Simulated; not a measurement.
Input for the program: U-CCSD(T)/cc-pVTZ on BH, a point of a bond scan (R = 2.158 Å).

Input:
```yaml
crystal:
  periodic: [false, false, false]
  atoms:
    - {symbol: B, position_ang: [-0.00000000, -0.00000000, -0.20550988]}
    - {symbol: H, position_ang: [0.00000000, 0.00000000, 1.95234386]}
basis:
  gaussian:
    orbitals: cc-pVTZ
correlation: {method: ccsd_t, electrons: outside_noble_gas}
scf: {omitted_lower_state_checks: [cluster_reference]}
magnetization: {spin_polarized: true, initial_magnetization: 0}
```

The log:

```
WARN dft: RAYON_NUM_THREADS=1 ignored (pool sized by the plan → 1); use --threads N
Functional definition: HF
these checks for a lower state are left out or cut short: cluster_reference
integrals: 0.02 GiB planned
247 factors; integrals over basis functions are off by at most 1.0e-3 eV
mean field: 0.05 GiB planned
mean field evaluation 1: about -679.8713 eV, gradient 7.9e0 eV
mean field evaluation 2: about -679.8716 eV, gradient 7.9e0 eV
mean field evaluation 4: about -681.0752 eV, gradient 9.1e-1 eV
mean field evaluation 8: about -681.0899 eV, gradient 6.3e-4 eV
mean field evaluation 16: about -681.1206 eV, gradient 4.7e-1 eV
mean field evaluation 32: about -681.5277 eV, gradient 4.8e-7 eV
mean field evaluation 64: about -681.5146 eV, gradient 5.8e-1 eV
mean field evaluation 96: about -681.5276 eV, gradient 4.1e-4 eV
mean field evaluation 128: about -680.0498 eV, gradient 7.9e0 eV
mean field evaluation 160: about -681.5142 eV, gradient 2.8e-1 eV
mean field evaluation 192: about -681.5059 eV, gradient 8.5e-1 eV
mean field evaluation 224: about -681.1050 eV, gradient 7.1e-6 eV
mean field -681.52766741 eV, -25.0456798214 hartree, gradient 3.3e-8 eV, S^2 0.624164; 20 other end points of the search recorded, 0 dependent functions left out
1 core orbitals not correlated
reference -681.52766741 eV, -25.0456798214 hartree; 2, 2 occupied and 41, 41 virtual orbitals, 247 factors
second order -1.51001636 eV of doubles, -0.00000000 eV of singles
coupled cluster: 0.07 GiB planned
cycle   1  -1.90111107 eV  change   -3.9e-1 eV  update   7.7e-2
cycle   2  -2.24365477 eV  change   -3.4e-1 eV  update   5.2e-2
cycle   3  -2.36283033 eV  change   -1.2e-1 eV  update   3.6e-2
cycle   4  -2.53166745 eV  change   -1.7e-1 eV  update   2.8e-2
cycle   5  -2.65005020 eV  change   -1.2e-1 eV  update   1.7e-2
cycle   6  -2.65078030 eV  change   -7.3e-4 eV  update   6.7e-3
cycle   7  -2.66721423 eV  change   -1.6e-2 eV  update   2.7e-3
cycle   8  -2.67067554 eV  change   -3.5e-3 eV  update   1.7e-3
cycle   9  -2.66782164 eV  change    2.9e-3 eV  update   1.0e-3
cycle  10  -2.67146429 eV  change   -3.6e-3 eV  update   7.0e-4
cycle  11  -2.67036815 eV  change    1.1e-3 eV  update   4.6e-4
cycle  12  -2.67033336 eV  change    3.5e-5 eV  update   3.1e-4
cycle  13  -2.66992728 eV  change    4.1e-4 eV  update   2.0e-4
cycle  14  -2.66997481 eV  change   -4.8e-5 eV  update   9.2e-5
cycle  15  -2.67001257 eV  change   -3.8e-5 eV  update   4.7e-5
cycle  16  -2.66999580 eV  change    1.7e-5 eV  update   2.1e-5
cycle  17  -2.66998548 eV  change    1.0e-5 eV  update   1.4e-5
cycle  18  -2.66998009 eV  change    5.4e-6 eV  update   9.5e-6
cycle  19  -2.66998936 eV  change   -9.3e-6 eV  update   6.7e-6
cycle  20  -2.66999117 eV  change   -1.8e-6 eV  update   3.2e-6
coupled cluster: 0.07 GiB planned
perturbative correction -0.12422666 eV, -0.0045652457 hartree
Total energy: -684.32188525 eV, -25.1483654330 hartree
Checks for a lower state left out: cluster_reference
```

Self-consistency was reached. Its determinant has ⟨S²⟩ = 0.62, a mixture of spin states.

Cost: around 1.3 core-seconds (rough).
